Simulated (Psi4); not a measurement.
# C2H4F2 (1,2-difluoroethane) at B3LYP/6-31G(d) (Cartesian functions), part 2 of 2

Psi4 1.11. The steps go on from the part before.

### Step 3. The doublet cation: energy and gradient at UB3LYP/6-31G(d) (Cartesian functions)

calc.dat reads:

```
memory 1600 MB

molecule {
  1 2
  F     -1.312370     0.775570     0.874010
  C     -0.115750     0.716060     0.193200
  C      0.217900    -0.696080    -0.177380
  F     -0.618130    -1.153280    -1.172850
  H     -0.201180     1.337840    -0.702830
  H      0.670250     1.117960     0.841860
  H      1.248900    -0.742470    -0.544780
  H      0.110390    -1.355610     0.688780
  symmetry c1
}

set globals {
  reference            uks
  puream               false
  e_convergence        1e-09
  d_convergence        1e-08
  scf_type             pk
  dft_radial_points    99
  dft_spherical_points 590
  maxiter              100
}

energy_value, wavefunction = gradient("b3lyp/6-31G*", return_wfn=True)
oeprop(wavefunction, "DIPOLE", "MULLIKEN_CHARGES", "WIBERG_LOWDIN_INDICES", title="B3LYP")
```

On the command line:

```sh
psi4 -n 1 calc.dat calc.out
```

calc.out:

```text
Psi4 1.11 release

gradient() will perform analytic gradient computation.

   => Loading Basis Set <=

    Name: 6-31G*
    Role: ORBITAL
    Keyword: BASIS

         ---------------------------------------------------------
                                   SCF
                              UKS Reference
                        1 Threads,   1525 MiB Core
         ---------------------------------------------------------

  ==> Geometry <==

    Molecular point group: c1
    Full point group: C1

    Geometry (in Angstrom), charge = 1, multiplicity = 2:

       Center              X                  Y                   Z               Mass
    ------------   -----------------  -----------------  -----------------  -----------------
         F           -0.803375389456     0.875158009428     0.952800659942    18.998403162730
         C            0.393244610544     0.815648009428     0.271990659942    12.000000000000
         C            0.726894610544    -0.596491990572    -0.098589340058    12.000000000000
[... 4 lines of this table left out ...]
         H            0.619384610544    -1.256021990572     0.767570659942     1.007825032230

  Running in c1 symmetry.

  Rotational constants: A =      0.58655  B =      0.16734  C =      0.14665 [cm^-1]
  Rotational constants: A =  17584.32767  B =   5016.81769  C =   4396.49837 [MHz]
  Nuclear repulsion =  128.134632060919017

  Charge       = 1
  Multiplicity = 2
  Electrons    = 33
  Nalpha       = 17
  Nbeta        = 16

  ==> Algorithm <==

  SCF Algorithm Type is PK.
  DIIS enabled.
  MOM disabled.
  Fractional occupation disabled.
  Guess Type is SAD.
  Energy threshold   = 1.00e-09
  Density threshold  = 1.00e-08
  Integral threshold = 1.00e-12

  ==> Primary Basis <==

  Basis Set: 6-31G*
    Blend: 6-31G*
    Number of shells: 32
    Number of basis functions: 68
    Number of Cartesian functions: 68
    Spherical Harmonics?: false
    Max angular momentum: 2

  ==> DFT Potential <==

   => LibXC <=

    Version 7.1.2

   => Composite Functional: B3LYP <=

    B3LYP Hyb-GGA Exchange-Correlation Functional

    Deriv               =              1
    GGA                 =           TRUE
    Meta                =          FALSE

    Exchange Hybrid     =           TRUE
    MP2 Hybrid          =          FALSE

   => Exchange Functionals <=

    0.0800   Slater exchange
    0.7200         Becke 88

   => Exact (HF) Exchange <=

    0.2000               HF

   => Correlation Functionals <=

    0.1900   Vosko, Wilk & Nusair (VWN5_RPA)
    0.8100   Lee, Yang & Parr

   => LibXC Density Thresholds  <==

    XC_HYB_GGA_XC_B3LYP:  1.00E-15

   => Molecular Quadrature <=

    Radial Scheme          =       TREUTLER
    Pruning Scheme         =           NONE
    Nuclear Scheme         =       TREUTLER

    Blocking Scheme        =         OCTREE
    BS radius alpha        =              1
    Pruning alpha          =              1
    Radial Points          =             99
    Spherical Points       =            590
    Total Points           =         441397
    Total Blocks           =           3172
    Max Points             =            256
    Max Functions          =             67
    Weights Tolerance      =       1.00E-15

  ==> Integral Setup <==

  Using in-core PK algorithm.
   Calculation information:
      Number of atoms:                   8
      Number of AO shells:              32
      Number of primitives:             76
      Number of atomic orbitals:        68
      Number of basis functions:        68

      Integral cutoff                 1.00e-12
      Number of threads:                 1

  Performing in-core PK
  Using 5506062 doubles for integral storage.
  We computed 134520 shell quartets total.
  Whereas there are 139656 unique shell quartets.

  ==> DiskJK: Disk-Based J/K Matrices <==

    J tasked:                  Yes
    K tasked:                  Yes
    wK tasked:                  No
    Memory [MiB]:              362
    Schwarz Cutoff:          1E-12

  Cached 100.0% of DFT collocation blocks in 0.763 [GiB].

  Minimum eigenvalue in the overlap matrix is 4.6047552152E-03.
  Reciprocal condition number of the overlap matrix is 7.0539911866E-04.
    Using symmetric orthogonalization.

  ==> Pre-Iterations <==

  SCF Guess: Superposition of Atomic Densities via on-the-fly atomic UHF (no occupation information).

   -------------------------
    Irrep   Nso     Nmo
   -------------------------
     A         68      68
   -------------------------
    Total      68      68
   -------------------------

  ==> Iterations <==

                        Total Energy        Delta E     RMS |[F,P]|

   @UKS iter SAD:  -277.80861247459501   -2.77809e+02   0.00000e+00
   @UKS iter   1:  -277.80498714069506    3.62533e-03   4.30983e-03 ADIIS/DIIS
   @UKS iter   2:  -277.78037336987029    2.46138e-02   5.70270e-03 ADIIS/DIIS
   @UKS iter   3:  -277.84170468915516   -6.13313e-02   1.80100e-03 ADIIS/DIIS
   @UKS iter   4:  -277.84646631674957   -4.76163e-03   3.22837e-04 ADIIS/DIIS
   @UKS iter   5:  -277.84673008955110   -2.63773e-04   7.27003e-05 DIIS
   @UKS iter   6:  -277.84683413877576   -1.04049e-04   4.55401e-05 DIIS
   @UKS iter   7:  -277.84693673874602   -1.02600e-04   3.39948e-05 DIIS
   @UKS iter   8:  -277.84702051535561   -8.37766e-05   4.17173e-05 DIIS
   @UKS iter   9:  -277.84705045854105   -2.99432e-05   1.81852e-05 DIIS
   @UKS iter  10:  -277.84706434754850   -1.38890e-05   2.82509e-06 DIIS
   @UKS iter  11:  -277.84706475758190   -4.10033e-07   6.85658e-07 DIIS
   @UKS iter  12:  -277.84706476267752   -5.09561e-09   1.58149e-07 DIIS
   @UKS iter  13:  -277.84706476276716   -8.96421e-11   5.82965e-08 DIIS
   @UKS iter  14:  -277.84706476277825   -1.10845e-11   3.25903e-08 DIIS
   @UKS iter  15:  -277.84706476278279   -4.54747e-12   1.44036e-08 DIIS
   @UKS iter  16:  -277.84706476278330   -5.11591e-13   1.99132e-09 DIIS
  Energy and wave function converged.

  ==> Post-Iterations <==

   Electrons on quadrature grid:
      Nalpha   =   17.0000005661 ; deviation = 5.661e-07
      Nbeta    =   16.0000005671 ; deviation = 5.671e-07
      Ntotal   =   33.0000011332 ; deviation = 1.133e-06

   @Spin Contamination Metric:   2.567799673E-03
   @S^2 Expected:                7.500000000E-01
   @S^2 Observed:                7.525677997E-01
   @S   Expected:                5.000000000E-01
   @S   Observed:                5.000000000E-01

    Orbital Energies [Eh]
    ---------------------

    Alpha Occupied:

       1A    -25.021031     2A    -25.021029     3A    -10.572801
       4A    -10.572523     5A     -1.517324     6A     -1.506433
       7A     -1.081023     8A     -0.929004     9A     -0.821852
      10A     -0.816756    11A     -0.807243    12A     -0.760828
      13A     -0.754333    14A     -0.718501    15A     -0.651064
      16A     -0.642383    17A     -0.634433

    Alpha Virtual:

      18A     -0.179285    19A     -0.149724    20A     -0.126261
      21A     -0.079894    22A     -0.071396    23A     -0.068700
      24A     -0.046273    25A      0.236006    26A      0.253248
[... 13 lines of this table left out ...]
      66A      3.832578    67A      4.096460    68A      4.125262

    Beta Occupied:

       1A    -25.011165     2A    -25.011161     3A    -10.569513
       4A    -10.569301     5A     -1.495108     6A     -1.483771
       7A     -1.057667     8A     -0.915737     9A     -0.806806
      10A     -0.806123    11A     -0.774527    12A     -0.747497
      13A     -0.740233    14A     -0.653840    15A     -0.632454
      16A     -0.625859

    Beta Virtual:

      17A     -0.539913    18A     -0.171081    19A     -0.142924
      20A     -0.119526    21A     -0.074383    22A     -0.067549
      23A     -0.065922    24A     -0.029504    25A      0.242466
[... 13 lines of this table left out ...]
      65A      3.770449    66A      3.842446    67A      4.104640
      68A      4.130771

    Final Occupation by Irrep:
              A
    DOCC [    16 ]
    SOCC [     1 ]
    NA   [    17 ]
    NB   [    16 ]

  @UKS Final Energy:  -277.84706476278330

   => Energetics <=

    Nuclear Repulsion Energy =            128.1346320609190172
    One-Electron Energy =                -628.1652354909306268
    Two-Electron Energy =                 248.7477836666357973
    DFT Exchange-Correlation Energy =     -26.5642449994074710
    Empirical Dispersion Energy =           0.0000000000000000
    VV10 Nonlocal Energy =                  0.0000000000000000
    Total Energy =                       -277.8470647627833046

  UHF NO Occupations:
  HONO-2 :   15  A 1.9996479
  HONO-1 :   16  A 1.9993145
  HONO-0 :   17  A 1.0000000
  LUNO+0 :   18  A 0.0006855
  LUNO+1 :   19  A 0.0003521
  LUNO+2 :   20  A 0.0000660
  LUNO+3 :   21  A 0.0000554

Computation Completed

Properties will be evaluated at   0.000000,   0.000000,   0.000000 [a0]

Properties computed using the SCF density matrix

 Multipole Moments:

 ------------------------------------------------------------------------------------
     Multipole            Electronic (a.u.)      Nuclear  (a.u.)        Total (a.u.)
 ------------------------------------------------------------------------------------

 L = 1.  Multiply by 2.5417464519 to convert [e a0] to [Debye]
 Dipole X            :         -3.0283648            4.4835203            1.4551554
 Dipole Y            :         -0.5925104            0.8772153            0.2847049
 Dipole Z            :         -0.4687896            0.6940443            0.2252547
 Magnitude           :                                                    1.4997579

 ------------------------------------------------------------------------------------

	total time  =         27 seconds =       0.45 minutes

         ------------------------------------------------------------
                                   SCF GRAD
         ------------------------------------------------------------

  ==> Geometry <==

    Molecular point group: c1
    Full point group: C1

    Geometry (in Angstrom), charge = 1, multiplicity = 2:

       Center              X                  Y                   Z               Mass
    ------------   -----------------  -----------------  -----------------  -----------------
         F           -0.803375389456     0.875158009428     0.952800659942    18.998403162730
         C            0.393244610544     0.815648009428     0.271990659942    12.000000000000
         C            0.726894610544    -0.596491990572    -0.098589340058    12.000000000000
[... 4 lines of this table left out ...]
         H            0.619384610544    -1.256021990572     0.767570659942     1.007825032230

  Nuclear repulsion =  128.134632060919017

  ==> Basis Set <==

  Basis Set: 6-31G*
    Blend: 6-31G*
    Number of shells: 32
    Number of basis functions: 68
    Number of Cartesian functions: 68
    Spherical Harmonics?: false
    Max angular momentum: 2

  ==> DirectJKGrad: Integral-Direct SCF Gradients <==

    Gradient:                    1
    J tasked:                  Yes
    K tasked:                  Yes
    wK tasked:                  No
    Integrals threads:           1
    Schwarz Cutoff:          1E-12

  ==> DFT Potential <==

   => LibXC <=

    Version 7.1.2

   => Composite Functional: B3LYP <=

    B3LYP Hyb-GGA Exchange-Correlation Functional

    Deriv               =              1
    GGA                 =           TRUE
    Meta                =          FALSE

    Exchange Hybrid     =           TRUE
    MP2 Hybrid          =          FALSE

   => Exchange Functionals <=

    0.0800   Slater exchange
    0.7200         Becke 88

   => Exact (HF) Exchange <=

    0.2000               HF

   => Correlation Functionals <=

    0.1900   Vosko, Wilk & Nusair (VWN5_RPA)
    0.8100   Lee, Yang & Parr

   => LibXC Density Thresholds  <==

    XC_HYB_GGA_XC_B3LYP:  1.00E-15

   => Molecular Quadrature <=

    Radial Scheme          =       TREUTLER
    Pruning Scheme         =           NONE
    Nuclear Scheme         =       TREUTLER

    Blocking Scheme        =         OCTREE
    BS radius alpha        =              1
    Pruning alpha          =              1
    Radial Points          =             99
    Spherical Points       =            590
    Total Points           =         441397
    Total Blocks           =           3172
    Max Points             =            256
    Max Functions          =             67
    Weights Tolerance      =       1.00E-15

  -Total Gradient:
     Atom            X                  Y                   Z
    ------   -----------------  -----------------  -----------------
       1       -0.020644169653     0.006337298421     0.011765358990
       2        0.034457479094    -0.078125226475    -0.023613410490
       3       -0.005245885673     0.083838725069     0.028139837017
[... 4 lines of this table left out ...]
       8        0.007996595452    -0.003756115187    -0.006232742647

	total time  =          5 seconds =       0.08 minutes

Properties will be evaluated at   0.000000,   0.000000,   0.000000 [a0]

Properties computed using the B3LYP density matrix

 Multipole Moments:

 ------------------------------------------------------------------------------------
     Multipole            Electronic (a.u.)      Nuclear  (a.u.)        Total (a.u.)
 ------------------------------------------------------------------------------------

 L = 1.  Multiply by 2.5417464519 to convert [e a0] to [Debye]
 Dipole X            :         -3.0283648            4.4835203            1.4551554
 Dipole Y            :         -0.5925104            0.8772153            0.2847049
 Dipole Z            :         -0.4687896            0.6940443            0.2252547
 Magnitude           :                                                    1.4997579

 ------------------------------------------------------------------------------------
  Mulliken Charges: (a.u.)
   Center  Symbol    Alpha    Beta     Spin     Total
       1     F     4.68478  4.39196  0.29282 -0.07674
       2     C     3.08311  2.93455  0.14856 -0.01765
       3     C     3.08311  2.93455  0.14856 -0.01766
[... 4 lines of this table left out ...]
       8     H     0.36391  0.34038  0.02352  0.29571

   Total alpha = 17.00000, Total beta = 16.00000, Total charge =  1.00000

  Wiberg Bond Indices using Orthogonal Lowdin Orbitals:

  Total Bond Index:
  Irrep: 1 Size: 8 x 8

                 1                   2                   3                   4                   5

    1     0.00000000000000     1.21740434882793     0.10120285724578     0.15674188097157     0.03178290732487
    2     1.21740434882793     0.00000000000000     0.92547301039365     0.10093818674967     0.86629417150440
    3     0.10120285724578     0.92547301039365     0.00000000000000     1.21923728898830     0.02552064879817
[... 4 lines of this table left out ...]
    8     0.02005026593245     0.02572896587125     0.86591166648685     0.03233523642360     0.00855888404102

                 6                   7                   8

    1     0.03445932878796     0.01759216184888     0.02005026593245
    2     0.85832889658872     0.03374497674181     0.02572896587125
    3     0.03382311768880     0.85760438964986     0.86591166648685
[... 4 lines of this table left out ...]
    8     0.00263669870117     0.00802076546864     0.00000000000000

  Alpha Contribution:
  Irrep: 1 Size: 8 x 8

                 1                   2                   3                   4                   5

    1     0.00000000000000     0.53400820679768     0.02870853449248     0.00106821260246     0.01395771089103
    2     0.53400820679768     0.00000000000000     0.56193827010980     0.02844732119333     0.44792978832429
    3     0.02870853449248     0.56193827010980     0.00000000000000     0.53592852403404     0.01203242010880
[... 4 lines of this table left out ...]
    8     0.00271867568613     0.01214905121887     0.44772043712436     0.01426559451784     0.00628377853751

                 6                   7                   8

    1     0.01477644741624     0.00648535000046     0.00271867568613
    2     0.44619361261702     0.01471864650170     0.01214905121887
    3     0.01462733428659     0.44577157532024     0.44772043712436
[... 4 lines of this table left out ...]
    8     0.00039919176016     0.00348524381801     0.00000000000000

  Beta Contribution:
  Irrep: 1 Size: 8 x 8

                 1                   2                   3                   4                   5

    1     0.00000000000000     0.68339614203025     0.07249432275330     0.15567366836911     0.01782519643384
    2     0.68339614203025     0.00000000000000     0.36353474028386     0.07249086555634     0.41836438318011
    3     0.07249432275330     0.36353474028386     0.00000000000000     0.68330876495425     0.01348822868937
[... 4 lines of this table left out ...]
    8     0.01733159024632     0.01357991465238     0.41819122936249     0.01806964190576     0.00227510550350

                 6                   7                   8

    1     0.01968288137173     0.01110681184842     0.01733159024632
    2     0.41213528397170     0.01902633024011     0.01357991465238
    3     0.01919578340221     0.41183281432962     0.41819122936249
[... 4 lines of this table left out ...]
    8     0.00223750694100     0.00453552165063     0.00000000000000

  Atomic Valences:

 #  #
 Irrep: 1
      1:    1.579233750939446
      2:    4.027912556677429
      3:    4.028772979251408
      4:    1.581125349522106
      5:    0.963024839807408
      6:    0.959237349021861
      7:    0.957371996997562
      8:    0.963242482924980

    Psi4 run time: 0:00:31.82
```

Run time: 33 s. Hardware: 1 thread of AMD EPYC 7R43 (Zen 3), shared host; peak memory 1.1 GiB.

### Step 4. Summary of results

This closing draws on all 2 parts.

At B3LYP/6-31G* (Cartesian functions):

| quantity | value |
| --- | --- |
| singlet C2H4F2: total energy | -278.27830 Eh |
| singlet C2H4F2: dipole moment | 2.38 D |
| singlet C2H4F2: HOMO energy | -8.79 eV |
| singlet C2H4F2: LUMO energy | 2.60 eV |
| singlet C2H4F2: HOMO–LUMO gap | 11.38 eV |
| doublet cation: total energy | -277.84706 Eh |
| doublet cation: HOMO energy (highest over α and β) | -17.03 eV |
| doublet cation: LUMO energy (lowest over α and β) | -14.69 eV |
| doublet cation: ⟨S²⟩ | 0.753 |
| doublet cation: largest force on an atom | 4.556 eV/Å |
| vertical ionisation energy (to the doublet cation) | 11.735 eV |

What this shows: Removing an electron at fixed nuclei costs 11.73 eV (1132 kJ/mol). −ε(HOMO) before ionisation, 8.79 eV, is 2.95 eV below this ionisation energy. Mulliken charges (doublet cation) run from -0.08 on F1 to +0.30 on H6; they depend strongly on the basis.
